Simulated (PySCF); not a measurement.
# singlet [SiH3]+ at 5 levels

Aim: a comparison of 5 runs (HF/STO-3G, HF/3-21G, B3LYP/6-31G*, SCS-MP2/cc-pVTZ, CCSDT/cc-pVTZ) of singlet [SiH3]+. Input form: a Python script.

The results are computed with PySCF 2.14.0.

1 further run of the same task is left out (set aside as unsound or not needed). Runs told in other sessions of the task aren't counted.

### 1 Starting point

[SiH3]+ has 4 atoms, charge +1, and is taken as a singlet. SMILES of the parent species: `[SiH3]`. The coordinates come from a GFN2-xTB relaxation. That shape belongs to the parent species and isn't relaxed for this state.

Bond lengths: Si1–H2 1.449 Å, Si1–H3 1.449 Å, Si1–H4 1.448 Å. Angles: H2–Si1–H3 115.4°, H2–Si1–H4 115.4°, H3–Si1–H4 115.3°.

### 2 A single-point energy at HF/STO-3G (run 1)

calc.py

```python
from pyscf import gto, scf

system = gto.M(
    atom='''
Si     0.390342    -0.035716    -0.217489
H      1.109477     1.250583     2.089357
H     -0.368421    -2.648621     0.081995
H     -1.131398     1.433754    -1.953863
''',
    max_memory=1860,
    unit='bohr',
    basis='sto-3g',
    verbose=3,
    charge=1,
    spin=0,
)

hf = scf.RHF(system)
hf.conv_tol = 1e-10
hf.kernel()
if not hf.converged:
    hf = hf.newton().run(hf.mo_coeff, hf.mo_occ)

e_final = hf.e_tot
print('E = %.10f Eh' % e_final)
```

Command:

```bash
OMP_NUM_THREADS=1 python calc.py
```

Standard output:

```text
converged SCF energy = -287.069984781141
E = -287.0699847811 Eh
```

Wall time 0.89 s (1 thread of AMD EPYC 7R43 (Zen 3), shared host); peak memory 0.092 GiB.

### 3 The energy at HF/3-21G (run 2)

job.py

```python
from pyscf import gto, scf

system = gto.M(
    atom=[
    ('Si', (0.206560, -0.018900, -0.115090)),
    ('H', (0.587110, 0.661780, 1.105640)),
    ('H', (-0.194960, -1.401590, 0.043390)),
    ('H', (-0.598710, 0.758710, -1.033940)),
],
    verbose=3,
    basis='3-21g',
    charge=1,
    max_memory=1860,
)

mf = scf.RHF(system)
mf.conv_tol = 1e-10
mf.kernel()
if not mf.converged:
    mf = mf.newton().run(mf.mo_coeff, mf.mo_occ)

etot = mf.e_tot
print('E(%s) = %.9f' % ('HF', etot))
```

Command:

```bash
OMP_NUM_THREADS=1 python job.py
```

Standard output:

```text
converged SCF energy = -288.782614440906
E(HF) = -288.782614441
```

It took 0.89 s on 1 thread of AMD EPYC 7R43 (Zen 3), shared host; peak memory 0.096 GiB.

Runs 3 to 4 aren't shown in full; the table further down has their settings and results.

### 4 A single-point energy at CCSDT/cc-pVTZ (run 5)

run.py

```python
from pyscf import gto, cc

system = gto.M(
    atom=[
    ('Si', (0.206560, -0.018900, -0.115090)),
    ('H', (0.587110, 0.661780, 1.105640)),
    ('H', (-0.194960, -1.401590, 0.043390)),
    ('H', (-0.598710, 0.758710, -1.033940)),
],
    charge=1,
    verbose=4,
    max_memory=1860,
    basis='cc-pvtz',
)

myscf = system.RHF()
myscf.conv_tol = 1e-10
myscf.kernel()
if not myscf.converged:
    myscf = myscf.newton().run(myscf.mo_coeff, myscf.mo_occ)

mycc = cc.CCSDT(myscf, frozen=5)
mycc.kernel()
e_tot = mycc.e_tot
print('E = %.10f Eh' % e_tot)
```

Command:

```bash
OMP_NUM_THREADS=1 python run.py
```

Standard output:

```text
PySCF version 2.14.0

[... 54 lines left out ...]
converged SCF energy = -290.345881153467
[... 16 lines left out ...]
WARN: A large `blksize` is being used, which may cause large memory consumption
[... 3 lines left out ...]
WARN: A large `blksize_oovv` is being used, which may cause large memory consumption
[... 3 lines left out ...]
WARN: A large `blksize_oooo` is being used, which may cause large memory consumption
[... 4 lines left out ...]
Init t2, MP2 energy = -290.449682028304  E_corr(MP2) -0.103800874837
[... 12 lines left out ...]
RCCSDT converged
[... 3 lines left out ...]
E = -290.4768595174 Eh
```

Wall time 2.3 min (1 thread of AMD EPYC 7R43 (Zen 3), shared host); peak memory 1.6 GiB.

### 5 Overview of the runs

```tsv
run	level	integration grid	frozen core orbitals	energy (Eh)	HOMO energy (eV)	LUMO energy (eV)	HOMO–LUMO gap (eV)	wall time
1	HF/STO-3G	–	–	-287.069985	-20.36	-4.79	15.57	0.89 s
2	HF/3-21G	–	–	-288.782614	-21.00	-7.47	13.54	0.89 s
3	B3LYP/6-31G* (spherical functions)	5	–	-290.916925	-17.52	-11.14	6.38	2.8 s
4	SCS-MP2/cc-pVTZ	–	5	-290.463886	-21.05	-7.26	13.79	1.7 s
5	CCSDT/cc-pVTZ	–	5	-290.476860	-21.05	-7.26	13.79	2.3 min
```

### 6 Outcome

| quantity | value |
| --- | --- |
| run 5: total energy | -290.47686 Eh |
| run 5: HOMO energy (Hartree–Fock orbitals) | -21.05 eV |
| run 5: LUMO energy (Hartree–Fock orbitals) | -7.26 eV |
| run 5: HOMO–LUMO gap (Hartree–Fock orbitals) | 13.79 eV |
| run 5: correlation energy (5 core orbitals frozen) | -131.0 mEh |
| run 5: T1 diagnostic | 0.010 |

In words: Over runs 1, 2, 3 the HOMO–LUMO gap runs from 6.38 eV (B3LYP/6-31G*) to 15.57 eV (HF/STO-3G). The two ends differ in method and basis. In run 1 the basis is minimal, so the values are rough. All runs together took 2.4 min, the longest 2.3 min.
